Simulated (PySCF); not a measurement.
Gas-phase reaction: 4 CH2F → 2 F2 + C4H8 (1-butene)

Computed with PySCF and rigid-rotor harmonic-oscillator thermochemistry at 1 bar. S°(298 K) at PBE0/def2-TZVP differs from the NASA 1993 table for C4H8 (1-butene) (-15 J/mol/K); whether the harmonic model or the table's entry is off was not settled. † marks an energy on the PBE0/def2-TZVP geometry and frequencies. MP2 and CCSD(T) freeze the core. Open shells (unrestricted): CH2F (multiplicity 2); the rest are closed-shell singlets. B3LYP is the form with VWN-RPA correlation. CH2F: computed as isolated molecules; such fragments, hydroxides, amides, oligomers or adducts are transient or little studied in the gas. MP2 isn't extrapolated to the basis-set limit; its ΔH°(298 K) is 140.2 kJ in def2-SVP and 142.5 kJ in def2-TZVPP. CCSD(T) isn't extrapolated to the basis-set limit. The harmonic model lacks anharmonicity and excited electronic states, which grow with temperature; levels with a mode under 35 cm⁻¹ are left out. Internal rotation in C4H8 (1-butene) is treated as a harmonic vibration of one conformer, which makes the entropy rough.

```tsv
level	ΔE electronic, kJ	ΔH°(298 K), kJ	ΔS°(298 K), J/K	ΔG°(1400 K), kJ
B3LYP/def2-TZVP†	158	189	-248	538
CCSD(T)/def2-SVP†	95	125	-248	474
M06-2X/def2-TZVP†	149	179	-248	528
MP2/def2-TZVPP†	112	142	-248	491
PBE0/def2-SVP†	142	172	-248	521
r2SCAN/def2-TZVP†	170	201	-248	550
```
ΔH° is lowest at CCSD(T)/def2-SVP† and highest at r2SCAN/def2-TZVP†. No reference value is set beside these.
